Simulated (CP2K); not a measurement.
# CH4O2 (methanediol): revPBE-D3(BJ)/TZV2P-MOLOPT-PBE-GTH (core potential)

Aim: the vertical ionisation energy of CH4O2 (methanediol) at revPBE-D3(BJ)/TZV2P-MOLOPT-PBE-GTH (core potential), from 2 runs. 

Program for the calculation: CP2K 2026.2.

1 further run of the same task is left out (set aside as unsound or not needed).

## Step 1: Starting point

CH4O2 has 7 atoms, charge 0, and is taken as a singlet. As SMILES, `OCO`. The coordinates come from a PBE0-D4/def2-TZVP relaxation. This is a higher conformer, about 15 kJ/mol above the lowest found by a separate search.

Bond lengths: O1–C2 1.397 Å, C2–O3 1.397 Å, O1–H4 0.960 Å, C2–H5 1.100 Å, C2–H6 1.090 Å, O3–H7 0.960 Å. Angles: O1–C2–O3 114.1°, O1–C2–H5 110.6°, O1–C2–H6 106.0°, O3–C2–H5 110.6°, O3–C2–H6 106.0°, C2–O1–H4 109.5°, C2–O3–H7 109.5°, H5–C2–H6 109.4°.

## Step 2: The energy at revPBE-D3(BJ)/TZV2P-MOLOPT-PBE-GTH (core potential)

Contents of run.inp:

```
&GLOBAL
 PROJECT_NAME run
 RUN_TYPE ENERGY
 PRINT_LEVEL MEDIUM
&END GLOBAL

&FORCE_EVAL
 METHOD QUICKSTEP
 &DFT
  BASIS_SET_FILE_NAME BASIS_MOLOPT_UZH
  POTENTIAL_FILE_NAME POTENTIAL_UZH
  &QS
   METHOD GPW
   EPS_DEFAULT 1.0E-10
  &END QS
  &MGRID
   CUTOFF 400
   REL_CUTOFF 50
   NGRIDS 4
  &END MGRID
  &POISSON
   PERIODIC NONE
   POISSON_SOLVER MULTIPOLE
  &END POISSON
  &SCF
   SCF_GUESS ATOMIC
   EPS_SCF 1.0E-06
   MAX_SCF 150
   ADDED_MOS 3
   &DIAGONALIZATION
    ALGORITHM STANDARD
   &END DIAGONALIZATION
   &MIXING
    METHOD DIRECT_P_MIXING
    ALPHA 0.4
   &END MIXING
  &END SCF
  &XC
   &XC_FUNCTIONAL
    &PBE
     PARAMETRIZATION REVPBE
    &END PBE
   &END XC_FUNCTIONAL
   &VDW_POTENTIAL
    POTENTIAL_TYPE PAIR_POTENTIAL
    &PAIR_POTENTIAL
     TYPE DFTD3(BJ)
     PARAMETER_FILE_NAME dftd3.dat
     REFERENCE_FUNCTIONAL revPBE
     R_CUTOFF 15
    &END PAIR_POTENTIAL
   &END VDW_POTENTIAL
  &END XC
  &PRINT
   &MOMENTS
    PERIODIC F
    REFERENCE COM
    MAX_MOMENT 1
   &END MOMENTS
   &MO ON
    ENERGIES T
    OCCUPATION_NUMBERS T
    NDIGITS 6
    &EACH
     QS_SCF 0
    &END EACH
    ADD_LAST NUMERIC
   &END MO
   &HIRSHFELD OFF
   &END HIRSHFELD
  &END PRINT
 &END DFT
 &SUBSYS
  &CELL
   ABC 9.6 8.7 9.4
   PERIODIC NONE
  &END CELL
  &COORD
   O     -1.179670    -0.442480    -0.114040
   C     -0.056830     0.262760     0.326010
   O      1.123360    -0.484850     0.321120
   H     -1.170080    -0.494150    -1.073060
   H      0.069750     1.188620    -0.253590
   H     -0.249370     0.512030     1.369080
   H      1.462850    -0.541920    -0.575520
  &END COORD
  &TOPOLOGY
   &CENTER_COORDINATES
   &END CENTER_COORDINATES
  &END TOPOLOGY
  &KIND O
   BASIS_SET TZV2P-MOLOPT-PBE-GTH-q6
   POTENTIAL GTH-PBE-q6
  &END KIND
  &KIND C
   BASIS_SET TZV2P-MOLOPT-PBE-GTH-q4
   POTENTIAL GTH-PBE-q4
  &END KIND
  &KIND H
   BASIS_SET TZV2P-MOLOPT-PBE-GTH-q1
   POTENTIAL GTH-PBE-q1
  &END KIND
 &END SUBSYS
&END FORCE_EVAL
```

The run is started by

```sh
OMP_NUM_THREADS=1 cp2k.psmp -i run.inp -o run.out
```

Standard output:

```text
CP2K| version string:                                       CP2K version 2026.2
[...]
 GLOBAL| Method name                                                        CP2K
[...]
 GLOBAL| Run type                                                         ENERGY
[...]
 DFT| Spin restricted Kohn-Sham (RKS) calculation                            RKS
 DFT| Multiplicity                                                             1
[...]
 DFT| Charge                                                                   0
[...]
 FUNCTIONAL| PBE:
[...]
 QS| Method:                                                                 GPW
[...]
 QS| Density cutoff [a.u.]:                                                200.0
[...]
 QS| Relative density cutoff [a.u.]:                                        25.0
[...]
                             - Atoms:                                          7
[...]
                             - Spherical basis functions:                    143
[...]
 Number of electrons:                                                         20
[...]
     1 P_Mix/Diag. 0.40E+00    0.9     0.89358335       -39.9654773746 -4.00E+01
[...]
    13 DIIS/Diag.  0.72E-06    1.0     0.00000034       -40.1656514592 -6.61E-13
  *** SCF run converged in    13 steps ***
[...]
  Overlap energy of the core charge distribution:               0.00000064056098
  Self energy of the core charge distribution:               -102.04026411061136
  Core Hamiltonian energy:                                     30.11952409428352
  Hartree energy:                                              42.05809063427919
  Exchange-correlation energy:                                -10.29529870688618
  Dispersion energy:                                           -0.00770401080104
  Total energy:                                               -40.16565145917488
[...]
                     Mulliken Population Analysis
 #  Atom  Element  Kind  Atomic population                           Net charge
       1     O        1          6.355237                             -0.355237
       2     C        2          3.421078                              0.578922
       3     O        1          6.355460                             -0.355460
       4     H        3          0.940324                              0.059676
       5     H        3          1.029594                             -0.029594
       6     H        3          0.958074                              0.041926
       7     H        3          0.940232                              0.059768
 # Total charge                             20.000000                  0.000000
[...]
  Dipole moment [Debye]
    X=  0.4562922E+00 Y=  0.1148937E+01 Z= -0.2286929E+01  Total=      2.5996732
 ENERGY| Total FORCE_EVAL ( QS ) energy [hartree]            -40.165651459174882
[...]
```

It took 14 s on 1 thread of Arm Neoverse V1, shared host; peak memory 0.68 GiB.

## Step 3: The doublet cation

Contents of molecule.inp:

```
&FORCE_EVAL
  METHOD QUICKSTEP
  &DFT
    BASIS_SET_FILE_NAME BASIS_MOLOPT_UZH
    POTENTIAL_FILE_NAME POTENTIAL_UZH
    CHARGE 1
    MULTIPLICITY 2
    SPIN_POLARIZED T
    &QS
      METHOD GPW
      EPS_DEFAULT 1.0E-10
    &END
    &MGRID
      CUTOFF 400
      REL_CUTOFF 50
      NGRIDS 4
    &END
    &POISSON
      PERIODIC NONE
      POISSON_SOLVER MULTIPOLE
    &END
    &SCF
      SCF_GUESS ATOMIC
      EPS_SCF 1.0E-06
      MAX_SCF 40
      &OT
        MINIMIZER DIIS
        PRECONDITIONER FULL_ALL
      &END
      &OUTER_SCF
        EPS_SCF 1.0E-06
        MAX_SCF 8
      &END
    &END
    &XC
      &XC_FUNCTIONAL
        &PBE
          PARAMETRIZATION REVPBE
        &END
      &END
      &VDW_POTENTIAL
        POTENTIAL_TYPE PAIR_POTENTIAL
        &PAIR_POTENTIAL
          TYPE DFTD3(BJ)
          PARAMETER_FILE_NAME dftd3.dat
          REFERENCE_FUNCTIONAL revPBE
          R_CUTOFF 15
        &END
      &END
    &END
    &PRINT
      &MOMENTS
        PERIODIC F
        REFERENCE COM
        MAX_MOMENT 1
      &END
      &MO_CUBES
        NLUMO 3
        NHOMO -1
        WRITE_CUBE F
      &END
      &HIRSHFELD OFF
      &END
    &END
  &END
  &SUBSYS
    &CELL
      ABC 9.6 8.7 9.4
      PERIODIC NONE
    &END
    &COORD
      O      3.478740     3.584170     4.437950
      C      4.601580     4.289410     4.878000
      O      5.781770     3.541800     4.873110
      H      3.488330     3.532500     3.478930
      H      4.728160     5.215270     4.298400
      H      4.409040     4.538680     5.921070
      H      6.121260     3.484730     3.976470
    &END
    &KIND O
      BASIS_SET TZV2P-MOLOPT-PBE-GTH-q6
      POTENTIAL GTH-PBE-q6
    &END
    &KIND C
      BASIS_SET TZV2P-MOLOPT-PBE-GTH-q4
      POTENTIAL GTH-PBE-q4
    &END
    &KIND H
      BASIS_SET TZV2P-MOLOPT-PBE-GTH-q1
      POTENTIAL GTH-PBE-q1
    &END
  &END
&END

&GLOBAL
  PROJECT_NAME molecule
  RUN_TYPE ENERGY
  PRINT_LEVEL MEDIUM
&END
```

The run is started by

```sh
OMP_NUM_THREADS=1 cp2k.psmp molecule.inp > molecule.out
```

Standard output:

```text
CP2K| version string:                                       CP2K version 2026.2
[...]
 GLOBAL| Method name                                                        CP2K
[...]
 GLOBAL| Run type                                                         ENERGY
[...]
 DFT| Spin unrestricted (spin-polarized) Kohn-Sham calculation               UKS
 DFT| Multiplicity                                                             2
[...]
 DFT| Charge                                                                   1
[...]
 FUNCTIONAL| PBE:
[...]
 QS| Method:                                                                 GPW
[...]
 QS| Density cutoff [a.u.]:                                                200.0
[...]
 QS| Relative density cutoff [a.u.]:                                        25.0
[...]
                             - Atoms:                                          7
[...]
                             - Spherical basis functions:                    143
[...]
 Number of electrons:                                                         10
[...]
     1 OT DIIS     0.15E+00    1.5     0.06871959       -37.5740783036 -3.76E+01
[...]
    10 OT DIIS     0.15E+00    1.6     0.00000091       -39.7707151703 -3.36E-09
  *** SCF run converged in    10 steps ***
[...]
  Overlap energy of the core charge distribution:               0.00000064056098
  Self energy of the core charge distribution:               -102.04026411061136
  Core Hamiltonian energy:                                     29.68393139081059
  Hartree energy:                                              42.51963425581794
  Exchange-correlation energy:                                 -9.92631333605896
  Dispersion energy:                                           -0.00770401080104
  Total energy:                                               -39.77071517028185
[...]
                     Mulliken Population Analysis
 #  Atom  Element  Kind  Atomic population (alpha,beta) Net charge  Spin moment
       1     O        1         3.243496     2.851606    -0.095102     0.391890
       2     C        2         1.690954     1.680669     0.628377     0.010285
       3     O        1         3.243687     2.851820    -0.095507     0.391868
       4     H        3         0.433960     0.435593     0.130448    -0.001633
       5     H        3         0.517660     0.317309     0.165031     0.200351
       6     H        3         0.436344     0.427538     0.136118     0.008805
       7     H        3         0.433900     0.435465     0.130635    -0.001565
 # Total charge and spin       10.000000     9.000000     1.000000     1.000000
[...]
  Dipole moment [Debye]
    X=  0.5562812E+00 Y=  0.1538227E+01 Z= -0.2777785E+01  Total=      3.2236129
[...]
 WARNING : did not converge in ot_eigensolver
 number of iterations          299  exceeded maximum
 current gradient / target gradient   6.3509321715166784E-004  /    1.0000000000000001E-005
[...]
 HOMO - LUMO gap [eV] :    0.146602
 ENERGY| Total FORCE_EVAL ( QS ) energy [hartree]            -39.770715170281846
[...]
```

It took 3.6 min on 1 thread of Arm Neoverse V1, shared host; peak memory 0.86 GiB.

## Step 4: Results

At revPBE-D3(BJ)/TZV2P-MOLOPT-PBE-GTH (core potential):

```
                                          quantity          value
                       singlet CH4O2: total energy   -40.16565 Eh
                      singlet CH4O2: dipole moment         2.60 D
                        singlet CH4O2: HOMO energy       -6.73 eV
                        singlet CH4O2: LUMO energy        0.05 eV
                      singlet CH4O2: HOMO–LUMO gap        6.78 eV
                  singlet CH4O2: dispersion energy  -20.23 kJ/mol
                      doublet cation: total energy   -39.77072 Eh
doublet cation: HOMO energy (highest over α and β)      -14.80 eV
 doublet cation: LUMO energy (lowest over α and β)      -14.66 eV
                 doublet cation: dispersion energy  -20.23 kJ/mol
                              doublet cation: ⟨S²⟩          0.754
vertical ionisation energy (to the doublet cation)      10.747 eV
```

**Reading.** Removing an electron at fixed nuclei costs 10.75 eV (248 kcal/mol). The negative HOMO energy of the first species, 6.73 eV, lies 4.02 eV below that difference.
